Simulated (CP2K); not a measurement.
# C2H2F3 (SMILES F[CH]C(F)F): PM3

What is the vertical doublet–quartet gap of C2H2F3 at PM3? 

The calculation is run with CP2K 2026.2.

**1. The molecule**

C2H2F3 has 7 atoms, charge 0, and is taken as a doublet. SMILES: `F[CH]C(F)F`. Geometry: relaxed at GFN2-xTB. This is one conformer, not always the lowest.

Bond lengths: F1–C2 1.329 Å, C2–C3 1.473 Å, C3–F4 1.366 Å, C3–F5 1.363 Å, C2–H6 1.074 Å, C3–H7 1.101 Å. Angles: F1–C2–C3 118.1°, C2–C3–F4 111.5°, C2–C3–F5 111.4°, F4–C3–F5 104.6°, F1–C2–H6 116.3°, C3–C2–H6 125.5°, C2–C3–H7 112.6°, F4–C3–H7 108.1°, F5–C3–H7 108.3°.

**2. Energy and forces at PM3**

File molecule.xyz:

```xyz
7

F     -1.595970    -1.006110     0.225750
C     -0.859150     0.053240    -0.094120
C      0.601640    -0.041120     0.072230
F      1.253360     0.147780    -1.113110
F      1.073590     0.946670     0.885040
H     -1.391290     0.910230    -0.462130
H      0.917830    -1.010700     0.486350
```

File molecule.inp:

```
&GLOBAL
 PROJECT_NAME molecule
 RUN_TYPE ENERGY_FORCE
 PRINT_LEVEL MEDIUM
&END GLOBAL
&FORCE_EVAL
 METHOD QUICKSTEP
 &DFT
  MULTIPLICITY 2
  SPIN_POLARIZED T
  &QS
   METHOD PM3
   EPS_DEFAULT 1.0E-10
   &SE
    &COULOMB
     CUTOFF [angstrom] 50
     RC_RANGE [angstrom] 0
    &END COULOMB
    &EXCHANGE
     CUTOFF [angstrom] 50
     RC_RANGE [angstrom] 0
    &END EXCHANGE
   &END SE
  &END QS
  &POISSON
   PERIODIC NONE
   POISSON_SOLVER ANALYTIC
  &END POISSON
  &SCF
   SCF_GUESS ATOMIC
   EPS_SCF 1.0E-07
   MAX_SCF 40
   &OT
    MINIMIZER DIIS
    PRECONDITIONER FULL_ALL
   &END OT
   &OUTER_SCF
    EPS_SCF 1.0E-07
    MAX_SCF 10
   &END OUTER_SCF
  &END SCF
  &PRINT
   &MOMENTS
    PERIODIC F
    REFERENCE COM
    MAX_MOMENT 1
   &END MOMENTS
   &MO_CUBES
    NLUMO 1
    NHOMO -1
    WRITE_CUBE F
   &END MO_CUBES
   &HIRSHFELD OFF
   &END HIRSHFELD
  &END PRINT
 &END DFT
 &SUBSYS
  &CELL
   ABC 18.8 18 18
   PERIODIC NONE
  &END CELL
  &TOPOLOGY
   COORD_FILE_NAME molecule.xyz
   COORD_FILE_FORMAT XYZ
   &CENTER_COORDINATES
   &END CENTER_COORDINATES
  &END TOPOLOGY
 &END SUBSYS
 &PRINT
  &FORCES ON
  &END FORCES
 &END PRINT
&END FORCE_EVAL
```

Command:

```
$ OMP_NUM_THREADS=1 cp2k.psmp -i molecule.inp > molecule.out 2>&1
```

Output:

```text
CP2K| version string:                                       CP2K version 2026.2
[...]
 GLOBAL| Method name                                                        CP2K
[...]
 GLOBAL| Run type                                                   ENERGY_FORCE
[...]
                             - Atoms:                                          7
[...]
                             - Spherical basis functions:                     22
[...]
 Number of electrons:                                                         16
[...]
     1 OT DIIS     0.15E+00    0.0     0.19000464       -53.3154411900 -5.33E+01
[...]
    11 OT DIIS     0.15E+00    0.0     0.00000007       -58.3640080582 -2.39E-12
  *** SCF run converged in    11 steps ***
  Core-core repulsion energy [eV]:                           2261.98406708522816
  Core Hamiltonian energy [eV]:                             -2703.38158644995247
  Two-electron integral energy [eV]:                        -2293.53581462888678
  Electronic energy [eV]:                                   -3850.14949376439563
  Total energy [eV]:                                        -1588.16542667916769
  Atomic reference energy [eV]:                              1582.95512172536451
  Heat of formation [kcal/mol]:                              -120.15249612561938
[...]
 SE_DIPOLE| Moment [Debye]          0.67695068       0.32466201      -0.10213223
 SE_DIPOLE| Derivative [a.u.]       0.00000000       0.00000000       0.00000000
 *** WARNING in qs_scf_post_se.F:140 :: Printing of MO cube files not ***
 *** implemented for Semi-Empirical method.                           ***
 ENERGY| Total FORCE_EVAL ( QS ) energy [hartree]            -58.364008058213301
 FORCES| Atomic forces [hartree/bohr]
 FORCES|   Atom     x               y               z               |f|
 FORCES|      1  6.35105965E-03  1.00886195E-02 -3.16627355E-03   1.23345649E-02
 FORCES|      2 -3.45060606E-02 -1.55949560E-02  2.39970752E-03   3.79424494E-02
 FORCES|      3  3.10168700E-02  3.76433706E-03 -5.25697666E-04   3.12488850E-02
 FORCES|      4 -2.22673519E-03  2.61992851E-03  1.05406817E-02   1.10873056E-02
 FORCES|      5  6.92221006E-04 -3.89651215E-03 -8.28393656E-03   9.18071793E-03
 FORCES|      6 -5.38010768E-03  8.48911095E-03 -3.62149255E-03   1.06829664E-02
 FORCES|      7  4.05275285E-03 -5.47052786E-03  2.65701112E-03   7.30829589E-03
 FORCES| Sum    -5.55111512E-16  1.94289029E-16 -9.71445147E-16
 FORCES| Total atomic force                                       1.13560675E-15
[...]
```

Run time: 0.79 s. Hardware: 1 thread of Arm Neoverse V2, shared host.

**3. The quartet, same level**

molecule.xyz is that of step 2.

File run.inp:

```
&FORCE_EVAL
   METHOD QS
   &DFT
      CHARGE 0
      MULTIPLICITY 4
      SPIN_POLARIZED T
      &QS
         METHOD PM3
         EPS_DEFAULT 1.0E-10
         &SE
            &COULOMB
               CUTOFF [angstrom] 50
               RC_RANGE [angstrom] 0
            &END COULOMB
            &EXCHANGE
               CUTOFF [angstrom] 50
               RC_RANGE [angstrom] 0
            &END EXCHANGE
         &END SE
      &END QS
      &POISSON
         PERIODIC NONE
         POISSON_SOLVER ANALYTIC
      &END POISSON
      &SCF
         SCF_GUESS ATOMIC
         EPS_SCF 1.0E-07
         MAX_SCF 80
         ADDED_MOS 4
         &DIAGONALIZATION
            ALGORITHM STANDARD
         &END DIAGONALIZATION
         &MIXING
            METHOD DIRECT_P_MIXING
            ALPHA 0.4
         &END MIXING
      &END SCF
      &PRINT
         &MOMENTS
            PERIODIC F
            REFERENCE COM
            MAX_MOMENT 1
         &END MOMENTS
         &MO ON
            ENERGIES T
            OCCUPATION_NUMBERS T
            NDIGITS 6
            &EACH
               QS_SCF 0
            &END EACH
            ADD_LAST NUMERIC
         &END MO
         &HIRSHFELD OFF
         &END HIRSHFELD
      &END PRINT
   &END DFT
   &SUBSYS
      &CELL
         ABC [angstrom] 18.8 18 18
         PERIODIC NONE
      &END CELL
      &TOPOLOGY
         COORD_FILE_NAME molecule.xyz
         COORD_FILE_FORMAT XYZ
         &CENTER_COORDINATES
         &END CENTER_COORDINATES
      &END TOPOLOGY
   &END SUBSYS
   &PRINT
      &FORCES ON
      &END FORCES
   &END PRINT
&END FORCE_EVAL

&GLOBAL
   PROJECT run
   RUN_TYPE ENERGY_FORCE
   PRINT_LEVEL MEDIUM
&END GLOBAL
```

Command:

```
$ OMP_NUM_THREADS=1 cp2k.psmp -i run.inp -o run.out
```

Output:

```text
CP2K| version string:                                       CP2K version 2026.2
[...]
 GLOBAL| Method name                                                        CP2K
[...]
 GLOBAL| Run type                                                   ENERGY_FORCE
[...]
                             - Atoms:                                          7
[...]
                             - Spherical basis functions:                     22
[...]
 Number of electrons:                                                         17
[...]
     1 P_Mix/Diag. 0.40E+00    0.0     0.42173771       -53.4809229567 -5.35E+01
[...]
    39 DIIS/Diag.  0.88E-07    0.0     0.00000010       -58.1432639837 -1.78E-13
  *** SCF run converged in    39 steps ***
  Core-core repulsion energy [eV]:                           2261.98406708522816
  Core Hamiltonian energy [eV]:                             -2700.25738959564342
  Two-electron integral energy [eV]:                        -2287.77070484529804
  Electronic energy [eV]:                                   -3844.14274201829267
  Total energy [eV]:                                        -1582.15867493306428
  Atomic reference energy [eV]:                              1582.95512172536451
  Heat of formation [kcal/mol]:                                18.36650080457400
[...]
 SE_DIPOLE| Moment [Debye]         -0.28034057       0.40874394      -0.23153693
 SE_DIPOLE| Derivative [a.u.]       0.00000000       0.00000000       0.00000000
 ENERGY| Total FORCE_EVAL ( QS ) energy [hartree]            -58.143263983682452
 FORCES| Atomic forces [hartree/bohr]
 FORCES|   Atom     x               y               z               |f|
 FORCES|      1  1.84795165E-03  2.63080934E-02 -9.42789497E-03   2.80074259E-02
 FORCES|      2 -1.33897360E-01 -7.14185791E-02  1.42647809E-02   1.52422440E-01
 FORCES|      3  1.47797320E-01  7.96492633E-02 -1.96743878E-02   1.69041813E-01
 FORCES|      4 -8.03831237E-03 -6.84139254E-03  3.54242726E-02   3.69634712E-02
 FORCES|      5 -1.52006324E-03 -2.82083091E-02 -2.03709930E-02   3.48281014E-02
 FORCES|      6  2.28860156E-03  1.55655965E-02 -5.55660026E-03   1.66853618E-02
 FORCES|      7 -8.47813817E-03 -1.50546724E-02  5.34082250E-03   1.80844235E-02
 FORCES| Sum     8.32667268E-16 -4.71844785E-16 -2.77555756E-17
 FORCES| Total atomic force                                       9.57466790E-16
[...]
```

Run time: 0.26 s. Hardware: 1 thread of Arm Neoverse V2, shared host.

**4. Results**

Level: PM3.

| quantity | value |
| --- | --- |
| doublet: total energy | -58.36401 Eh |
| doublet: dipole moment | 0.76 D |
| doublet: heat of formation at this unrelaxed shape | -120.2 kcal/mol |
| doublet: largest force on an atom | 1.951 eV/Å |
| quartet: total energy | -58.14326 Eh |
| quartet: dipole moment | 0.55 D |
| quartet: HOMO energy (highest over α and β) | -7.70 eV |
| quartet: LUMO energy (lowest over α and β) | -5.06 eV |
| quartet: heat of formation at this unrelaxed shape | 18.4 kcal/mol |
| quartet: largest force on an atom | 8.692 eV/Å |
| vertical energy of the quartet above the doublet | 6.007 eV |

At this shape the quartet lies 6.01 eV (580 kJ/mol) above the doublet. The largest force (doublet) is 1.95 eV/Å: the shape isn't a stationary point for this species at this level.
